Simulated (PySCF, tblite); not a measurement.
# SiBrF₃: metal-cation adducts, part 3 of 4

tblite 0.8.0 and PySCF 2.14.0. Atoms count from 0. The steps go on from the part before.

### Step 15. Optimising the geometry with GFN2-xTB

This step treats BrCuF3Si+, `F[Si](F)(F)Br.[Cu+]`.

The job: settings as JSON, then the geometry in Å.

```
{"job": {"kind": "relax", "xc": "GFN2-xTB", "basis": "xTB"}, "charge": 1, "multiplicity": 1}
F     -0.880500     1.352000    -0.044400
Si    -0.099700    -0.006100    -0.026200
F     -0.461200    -0.788200     1.341900
F     -0.563500    -0.888300    -1.259900
Br     2.040400     0.342100    -0.082000
Cu    -1.988600     3.015200    -0.184400
```

Standard output:

```text
step      E/eV     max force
  0    -643.21986    4.473
  1    -643.45999    1.211
  2    -643.48858    0.453
  3    -643.50680    0.583
  4    -643.52610    0.577
  5    -643.53948    0.357
  6    -643.54309    0.182
  7    -643.54445    0.145
  8    -643.54516    0.127
  9    -643.54654    0.150
 10    -643.54782    0.153
 11    -643.54867    0.089
 12    -643.54900    0.052
 13    -643.54917    0.049
 14    -643.54929    0.055
 15    -643.54943    0.057
 16    -643.54962    0.053
 17    -643.54984    0.047
 18    -643.55000    0.033
 19    -643.55009    0.037
 20    -643.55018    0.054
 21    -643.55036    0.078
 22    -643.55072    0.102
 23    -643.55132    0.106
 24    -643.55188    0.069
 25    -643.55218    0.050
 26    -643.55234    0.046
 27    -643.55248    0.049
 28    -643.55284    0.071
 29    -643.55343    0.092
 30    -643.55413    0.084
 31    -643.55456    0.041
 32    -643.55466    0.008
```

Step by step:

| step | energy from step 0 (eV) | largest force (eV/Å) |
| --- | --- | --- |
| 0 | 0.0000 | 4.4729 |
| 1 | -0.2401 | 1.2110 |
| 2 | -0.2687 | 0.4531 |
| 3 | -0.2869 | 0.5831 |
| 4 | -0.3062 | 0.5773 |
| 5 | -0.3196 | 0.3574 |
| 6 | -0.3232 | 0.1816 |
| 7 | -0.3246 | 0.1455 |
| 8 | -0.3253 | 0.1267 |
| 9 | -0.3267 | 0.1496 |
| 10 | -0.3280 | 0.1534 |
| 11 | -0.3288 | 0.0888 |
| 12 | -0.3291 | 0.0525 |
| 13 | -0.3293 | 0.0489 |
| 14 | -0.3294 | 0.0551 |
| 15 | -0.3296 | 0.0573 |
| 16 | -0.3298 | 0.0529 |
| 17 | -0.3300 | 0.0468 |
| 18 | -0.3301 | 0.0335 |
| 19 | -0.3302 | 0.0368 |
| 20 | -0.3303 | 0.0542 |
| 21 | -0.3305 | 0.0777 |
| 22 | -0.3309 | 0.1024 |
| 23 | -0.3315 | 0.1063 |
| 24 | -0.3320 | 0.0691 |
| 25 | -0.3323 | 0.0501 |
| 26 | -0.3325 | 0.0458 |
| 27 | -0.3326 | 0.0486 |
| 28 | -0.3330 | 0.0708 |
| 29 | -0.3336 | 0.0920 |
| 30 | -0.3343 | 0.0836 |
| 31 | -0.3347 | 0.0410 |
| 32 | -0.3348 | 0.0076 |

Distances of close pairs at the start and the end, largest changes first:

| bond | before (Å) | after (Å) | change (Å) |
| --- | --- | --- | --- |
| F0–Si1 | 1.567 | 1.676 | +0.110 |
| Si1–Br4 | 2.169 | 2.114 | -0.055 |
| Si1–F2 | 1.617 | 1.563 | -0.054 |
| Si1–F3 | 1.586 | 1.563 | -0.023 |
| F0–Cu5 | 2.003 | 2.016 | +0.013 |

The next job starts from the end point, and lists it.

### Step 16. Harmonic vibrations with GFN2-xTB

The job: settings as JSON, then the geometry in Å.

```
{"job": {"kind": "ir", "xc": "GFN2-xTB", "basis": "xTB"}, "charge": 1, "multiplicity": 1}
F     -0.773848     1.386538    -0.090375
Si     0.037630    -0.078640    -0.018377
F     -0.584522    -0.630909     1.304953
F     -0.633141    -0.787353    -1.239125
Br     2.124385     0.253201    -0.082649
Cu    -2.123649     2.883934    -0.129476
```

Standard output:

```text
mode    cm-1     km/mol
  1      27.9      1.23
  2      40.0      0.70
  3     110.9     24.10
  4     138.1     10.45
  5     173.9      8.14
  6     229.2    114.80
  7     252.6     46.47
  8     273.7     37.18
  9     515.5     31.06
 10     611.8    370.31
 11     951.6    231.45
 12    1025.7    242.17
ZPE 26.025  H(298)-E 50.687  G(298)-E -68.496 kJ/mol  S 399.74 J/(mol K)
```

Which atoms move in the most intense modes:

| cm⁻¹ | km/mol | atoms |
| --- | --- | --- |
| 111 | 24.1 | Cu5 47 %, F0 16 %, Br4 13 %, F3 12 % |
| 229 | 114.8 | F0 39 %, Br4 21 %, F3 18 %, F2 18 % |
| 253 | 46.5 | F0 45 %, F2 19 %, F3 18 %, Si1 17 % |
| 274 | 37.2 | Si1 38 %, F0 18 %, F3 17 %, F2 17 % |
| 516 | 31.1 | F0 29 %, Si1 27 %, Br4 19 %, F2 12 % |
| 612 | 370.3 | Si1 52 %, F0 41 % |
| 952 | 231.4 | Si1 43 %, F2 28 %, F3 28 % |
| 1026 | 242.2 | Si1 48 %, F3 26 %, F2 26 % |

### Step 17. Optimising the geometry at PBE0-D3(BJ)/def2-SVP

This step treats BrCuF3Si+, `F[Si](F)(F)Br.[Cu+]`.

Settings changed since step 16:

```diff
@@ -1,2 +1,2 @@
-{"job": {"kind": "ir", "xc": "GFN2-xTB", "basis": "xTB"}, "charge": 1, "multiplicity": 1}
+{"job": {"xc": "PBE0", "basis": "def2-SVP", "d3": "d3bj", "grid": 1, "kind": "geom"}, "charge": 1, "multiplicity": 1}
 F     -0.773848     1.386538    -0.090375
```

Standard output:

```text
step   0  E = -4801.82872398  max force = 0.018296
step   1  E = -4801.83088832  max force = 0.005574
step   2  E = -4801.83121509  max force = 0.003177
step   3  E = -4801.83124809  max force = 0.000631
step   4  E = -4801.83126313  max force = 0.000735
step   5  E = -4801.83129740  max force = 0.002994
step   6  E = -4801.83132079  max force = 0.005154
step   7  E = -4801.83135888  max force = 0.003466
step   8  E = -4801.83140701  max force = 0.000614
step   9  E = -4801.83141291  max force = 0.000780
step  10  E = -4801.83142636  max force = 0.000548
step  11  E = -4801.83145119  max force = 0.000766
step  12  E = -4801.83146856  max force = 0.000598
step  13  E = -4801.83147794  max force = 0.000444
optimisation converged
```

Wall time 1.9 min (1 thread of Arm Neoverse V1, shared host).

Along the way:

| step | energy from step 0 (eV) | largest force component (eV/Å) |
| --- | --- | --- |
| 0 | 0.0000 | 0.9408 |
| 1 | -0.0589 | 0.2866 |
| 2 | -0.0678 | 0.1634 |
| 3 | -0.0687 | 0.0324 |
| 4 | -0.0691 | 0.0378 |
| 5 | -0.0700 | 0.1540 |
| 6 | -0.0707 | 0.2650 |
| 7 | -0.0717 | 0.1782 |
| 8 | -0.0730 | 0.0316 |
| 9 | -0.0732 | 0.0401 |
| 10 | -0.0735 | 0.0282 |
| 11 | -0.0742 | 0.0394 |
| 12 | -0.0747 | 0.0308 |
| 13 | -0.0749 | 0.0228 |

Distances of close pairs at the start and the end, largest changes first:

| bond | before (Å) | after (Å) | change (Å) |
| --- | --- | --- | --- |
| F0–Cu5 | 2.016 | 1.985 | -0.032 |
| Si1–F2 | 1.563 | 1.585 | +0.022 |
| Si1–F3 | 1.563 | 1.584 | +0.021 |
| Si1–Br4 | 2.114 | 2.124 | +0.010 |
| F0–Si1 | 1.676 | 1.677 | +0.001 |

The end geometry stands in the next job.

| at the end point | value |
| --- | --- |
| rotational constants (GHz, main isotopes) | 2.413, 0.511, 0.472 |

### Step 18. Single point (BrCuF₃Si+): wB97X-D3(BJ)/def2-TZVP

Geometry: PBE0-D3(BJ)/def2-SVP.

The job: settings as JSON, then the geometry in Å.

```
{"job": {"kind": "sp", "xc": "wB97X", "basis": "def2-TZVP", "d3": "d3bj", "grid": 2}, "charge": 1, "multiplicity": 1}
F     -0.636727     1.504470    -0.219861
Si     0.021134    -0.016579     0.038032
F     -0.752849    -0.484681     1.339579
F     -0.496977    -0.819819    -1.225081
Br     2.129923     0.156530     0.225928
Cu    -2.219647     2.685729    -0.414174
```

Standard output:

```text
coarse grid: 37088 points
cycle   1  E = -4803.2897902491  dE = -3.073e-01  |g| = 2.142e+00  |ddm| = 2.402e+00
cycle   2  E = -4802.7860093479  dE =  5.038e-01  |g| = 3.555e+00  |ddm| = 1.540e+00
cycle   3  E = -4803.7214670886  dE = -9.355e-01  |g| = 2.330e-01  |ddm| = 8.238e-01
cycle   4  E = -4803.7275939485  dE = -6.127e-03  |g| = 1.103e-01  |ddm| = 1.435e-01
cycle   5  E = -4803.7289065626  dE = -1.313e-03  |g| = 1.854e-02  |ddm| = 4.288e-02
cycle   6  E = -4803.7290017527  dE = -9.519e-05  |g| = 6.160e-03  |ddm| = 1.712e-02
cycle   7  E = -4803.7290322860  dE = -3.053e-05  |g| = 3.436e-03  |ddm| = 1.082e-02
cycle   8  E = -4803.7290465715  dE = -1.429e-05  |g| = 2.159e-03  |ddm| = 9.259e-03
cycle   9  E = -4803.7290530081  dE = -6.437e-06  |g| = 8.256e-04  |ddm| = 8.497e-03
final grid: 72856 points
cycle  10  E = -4803.7291348986  dE = -1.002e-06  |g| = 7.176e-04  |ddm| = 2.346e-03
cycle  11  E = -4803.7291351624  dE = -2.638e-07  |g| = 8.952e-04  |ddm| = 1.427e-03
cycle  12  E = -4803.7291352938  dE = -1.314e-07  |g| = 2.564e-04  |ddm| = 4.197e-04
cycle  13  E = -4803.7291353907  dE = -9.687e-08  |g| = 3.078e-04  |ddm| = 7.486e-04
cycle  14  E = -4803.7291354778  dE = -8.711e-08  |g| = 4.796e-05  |ddm| = 1.196e-03
cycle  15  E = -4803.7291354831  dE = -5.346e-09  |g| = 1.514e-05  |ddm| = 3.242e-04
converged SCF energy = -4803.7291354831
```

Wall time 26 s (1 thread of Arm Neoverse V1, shared host); peak memory 1 GiB.

### Step 19. Geometry optimisation with GFN2-xTB

This step treats BrF₃LiSi+, `F[Si](F)(F)Br.[Li+]`.

The job: settings as JSON, then the geometry in Å.

```
{"job": {"kind": "relax", "xc": "GFN2-xTB", "basis": "xTB"}, "charge": 1, "multiplicity": 1}
F     -0.880500     1.352000    -0.044400
Si    -0.099700    -0.006100    -0.026200
F     -0.461200    -0.788200     1.341900
F     -0.563500    -0.888300    -1.259900
Br     2.040400     0.342100    -0.082000
Li    -1.965700     2.980100    -0.181500
```

Standard output:

```text
step      E/eV     max force
  0    -546.78148    4.200
  1    -547.01408    1.038
  2    -547.04095    0.456
  3    -547.06055    0.539
  4    -547.08707    0.622
  5    -547.11959    0.806
  6    -547.13648    0.637
  7    -547.15108    0.329
  8    -547.15793    0.384
  9    -547.16177    0.275
 10    -547.16785    0.237
 11    -547.16974    0.154
 12    -547.17142    0.110
 13    -547.17225    0.108
 14    -547.17282    0.108
 15    -547.17334    0.079
 16    -547.17399    0.082
 17    -547.17452    0.071
 18    -547.17488    0.060
 19    -547.17518    0.076
 20    -547.17571    0.108
 21    -547.17681    0.143
 22    -547.17863    0.169
 23    -547.18031    0.122
 24    -547.18116    0.086
 25    -547.18162    0.075
 26    -547.18205    0.084
 27    -547.18301    0.116
 28    -547.18453    0.143
 29    -547.18633    0.125
 30    -547.18753    0.065
 31    -547.18796    0.017
 32    -547.18804    0.011
 33    -547.18806    0.010
 34    -547.18807    0.008
```

Step by step: (not every step is listed)

| step | energy from step 0 (eV) | largest force (eV/Å) |
| --- | --- | --- |
| 0 | 0.0000 | 4.1998 |
| 1 | -0.2326 | 1.0385 |
| 2 | -0.2595 | 0.4555 |
| 3 | -0.2791 | 0.5390 |
| 4 | -0.3056 | 0.6223 |
| 5 | -0.3381 | 0.8060 |
| 6 | -0.3550 | 0.6370 |
| 7 | -0.3696 | 0.3289 |
| 8 | -0.3764 | 0.3839 |
| 10 | -0.3864 | 0.2370 |
| 12 | -0.3899 | 0.1098 |
| 14 | -0.3913 | 0.1079 |
| 16 | -0.3925 | 0.0822 |
| 18 | -0.3934 | 0.0600 |
| 20 | -0.3942 | 0.1076 |
| 22 | -0.3972 | 0.1686 |
| 24 | -0.3997 | 0.0857 |
| 26 | -0.4006 | 0.0844 |
| 28 | -0.4031 | 0.1429 |
| 29 | -0.4049 | 0.1254 |
| 30 | -0.4061 | 0.0655 |
| 31 | -0.4065 | 0.0170 |
| 32 | -0.4066 | 0.0112 |
| 33 | -0.4066 | 0.0103 |
| 34 | -0.4066 | 0.0078 |

Distances of close pairs at the start and the end, largest changes first:

| bond | before (Å) | after (Å) | change (Å) |
| --- | --- | --- | --- |
| F0–Li5 | 1.961 | 1.720 | -0.241 |
| F0–Si1 | 1.567 | 1.678 | +0.111 |
| Si1–Br4 | 2.169 | 2.111 | -0.058 |
| Si1–F2 | 1.617 | 1.565 | -0.052 |
| Si1–F3 | 1.586 | 1.564 | -0.022 |

The next job starts from the end point, and lists it.

### Step 20. Infrared spectrum with GFN2-xTB

The job: settings as JSON, then the geometry in Å.

```
{"job": {"kind": "ir", "xc": "GFN2-xTB", "basis": "xTB"}, "charge": 1, "multiplicity": 1}
F     -0.753637     1.452490    -0.090634
Si     0.045367    -0.021552    -0.023444
F     -0.628623    -0.539648     1.290150
F     -0.676674    -0.694270    -1.237259
Br     2.141867     0.221143    -0.082562
Li    -2.058571     2.573500    -0.108410
```

Standard output:

```text
mode    cm-1     km/mol
  1      53.5     48.48
  2      66.9     50.26
  3     138.6     12.47
  4     142.8     37.33
  5     221.7     94.18
  6     257.0    108.61
  7     274.4     74.54
  8     436.7     60.15
  9     544.7     13.04
 10     625.9    387.06
 11     952.4    254.48
 12    1013.6    262.81
ZPE 28.280  H(298)-E 51.582  G(298)-E -60.210 kJ/mol  S 374.95 J/(mol K)
```

Which atoms move in the most intense modes:

| cm⁻¹ | km/mol | atoms |
| --- | --- | --- |
| 67 | 50.3 | Li5 60 %, F3 12 %, F2 12 %, F0 11 % |
| 222 | 94.2 | F3 27 %, F2 26 %, Br4 16 %, F0 14 % |
| 257 | 108.6 | F0 30 %, F3 23 %, F2 20 %, Si1 13 % |
| 274 | 74.5 | F0 48 %, F2 19 %, F3 15 %, Si1 15 % |
| 437 | 60.1 | Li5 58 %, Si1 18 % |
| 626 | 387.1 | F0 53 %, Si1 38 % |
| 952 | 254.5 | Si1 44 %, F2 28 %, F3 27 % |
| 1014 | 262.8 | Si1 48 %, F3 27 %, F2 26 % |

### Step 21. Geometry optimisation at PBE0-D3(BJ)/def2-SVP

This step treats BrF₃LiSi+, `F[Si](F)(F)Br.[Li+]`.

Settings changed since step 20:

```diff
@@ -1,2 +1,2 @@
-{"job": {"kind": "ir", "xc": "GFN2-xTB", "basis": "xTB"}, "charge": 1, "multiplicity": 1}
+{"job": {"xc": "PBE0", "basis": "def2-SVP", "d3": "d3bj", "grid": 1, "kind": "geom"}, "charge": 1, "multiplicity": 1}
 F     -0.753637     1.452490    -0.090634
```

Standard output:

```text
step   0  E = -3169.36567122  max force = 0.019222
step   1  E = -3169.36893908  max force = 0.004068
step   2  E = -3169.36927179  max force = 0.001753
step   3  E = -3169.36933029  max force = 0.000566
step   4  E = -3169.36934138  max force = 0.000365
optimisation converged
```

It took 21 s on 1 thread of Arm Neoverse V1, shared host.

Relaxation path:

| step | energy from step 0 (eV) | largest force component (eV/Å) |
| --- | --- | --- |
| 0 | 0.0000 | 0.9884 |
| 1 | -0.0889 | 0.2092 |
| 2 | -0.0980 | 0.0901 |
| 3 | -0.0996 | 0.0291 |
| 4 | -0.0999 | 0.0188 |

Close pairs (by a distance rule), those that changed most:

| bond | before (Å) | after (Å) | change (Å) |
| --- | --- | --- | --- |
| F0–Li5 | 1.720 | 1.757 | +0.036 |
| Si1–Br4 | 2.111 | 2.129 | +0.018 |
| Si1–F3 | 1.564 | 1.582 | +0.018 |
| Si1–F2 | 1.565 | 1.582 | +0.017 |
| F0–Si1 | 1.678 | 1.680 | +0.002 |

The end geometry stands in the next job.

| at the end point | value |
| --- | --- |
| point group (found at 0.08 Å tolerance) | Cs |
| rotational constants (GHz, main isotopes) | 2.868, 1.316, 1.174 |

### Step 22. Single point (BrF3LiSi+): wB97X-D3(BJ)/def2-TZVP

Geometry: PBE0-D3(BJ)/def2-SVP.

The job: settings as JSON, then the geometry in Å.

```
{"job": {"kind": "sp", "xc": "wB97X", "basis": "def2-TZVP", "d3": "d3bj", "grid": 2}, "charge": 1, "multiplicity": 1}
F     -0.852570     1.406342    -0.127663
Si    -0.033592    -0.053929     0.009903
F     -0.622512    -0.638996     1.356629
F     -0.568108    -0.854190    -1.245622
Br     2.059231     0.336873     0.018510
Li    -1.911384     2.801299    -0.264732
```

Standard output:

```text
coarse grid: 34728 points
cycle   1  E = -3170.7067506389  dE = -2.941e-01  |g| = 9.189e-01  |ddm| = 2.246e+00
cycle   2  E = -3170.7201508275  dE = -1.340e-02  |g| = 9.830e-01  |ddm| = 9.659e-01
cycle   3  E = -3170.8502495036  dE = -1.301e-01  |g| = 7.194e-02  |ddm| = 4.248e-01
cycle   4  E = -3170.8509733834  dE = -7.239e-04  |g| = 2.124e-02  |ddm| = 5.297e-02
cycle   5  E = -3170.8510595292  dE = -8.615e-05  |g| = 7.689e-03  |ddm| = 2.083e-02
cycle   6  E = -3170.8510676417  dE = -8.112e-06  |g| = 2.191e-03  |ddm| = 4.129e-03
final grid: 70664 points
cycle   7  E = -3170.8510880466  dE = -4.504e-07  |g| = 2.257e-03  |ddm| = 2.003e-03
cycle   8  E = -3170.8510879366  dE =  1.100e-07  |g| = 2.478e-03  |ddm| = 1.605e-03
cycle   9  E = -3170.8510887089  dE = -7.723e-07  |g| = 7.158e-05  |ddm| = 8.158e-04
cycle  10  E = -3170.8510887102  dE = -1.362e-09  |g| = 3.794e-05  |ddm| = 7.405e-05
converged SCF energy = -3170.8510887102
```

Wall time 8.8 s (1 thread of Arm Neoverse V1, shared host); peak memory 0.72 GiB.

### Step 23. Relaxing the molecule with GFN2-xTB

This step treats BrF3LiSi+, `F[Si](F)(F)Br.[Li+]`.

The job: settings as JSON, then the geometry in Å.

```
{"job": {"kind": "relax", "xc": "GFN2-xTB", "basis": "xTB"}, "charge": 1, "multiplicity": 1}
F     -0.880500     1.352000    -0.044400
Si    -0.099700    -0.006100    -0.026200
F     -0.461200    -0.788200     1.341900
F     -0.563500    -0.888300    -1.259900
Br     2.040400     0.342100    -0.082000
Li     4.623500     0.600200    -0.053300
```

Standard output:

```text
step      E/eV     max force
  0    -546.80008    2.308
  1    -546.89205    0.574
  2    -546.89938    0.268
  3    -546.90181    0.265
  4    -546.91468    0.351
  5    -546.91890    0.344
  6    -546.92559    0.230
  7    -546.93015    0.182
  8    -546.93157    0.081
  9    -546.93188    0.081
 10    -546.93217    0.061
 11    -546.93244    0.058
 12    -546.93257    0.033
 13    -546.93260    0.011
 14    -546.93261    0.011
 15    -546.93261    0.014
 16    -546.93263    0.014
 17    -546.93264    0.009
```

Relaxation path:

| step | energy from step 0 (eV) | largest force (eV/Å) |
| --- | --- | --- |
| 0 | 0.0000 | 2.3080 |
| 1 | -0.0920 | 0.5735 |
| 2 | -0.0993 | 0.2683 |
| 3 | -0.1017 | 0.2653 |
| 4 | -0.1146 | 0.3508 |
| 5 | -0.1188 | 0.3443 |
| 6 | -0.1255 | 0.2302 |
| 7 | -0.1301 | 0.1824 |
| 8 | -0.1315 | 0.0809 |
| 9 | -0.1318 | 0.0813 |
| 10 | -0.1321 | 0.0614 |
| 11 | -0.1324 | 0.0576 |
| 12 | -0.1325 | 0.0335 |
| 13 | -0.1325 | 0.0108 |
| 14 | -0.1325 | 0.0112 |
| 15 | -0.1325 | 0.0138 |
| 16 | -0.1326 | 0.0144 |
| 17 | -0.1326 | 0.0092 |

Distances of close pairs at the start and the end, largest changes first:

| bond | before (Å) | after (Å) | change (Å) |
| --- | --- | --- | --- |
| Br4–Li5 | 2.596 | 2.425 | -0.171 |
| Si1–F2 | 1.617 | 1.558 | -0.059 |
| Si1–Br4 | 2.169 | 2.219 | +0.050 |
| Si1–F3 | 1.586 | 1.558 | -0.028 |
| F0–Si1 | 1.567 | 1.557 | -0.009 |

The final coordinates are the input of the step that follows.

[end of part 3 of 4]
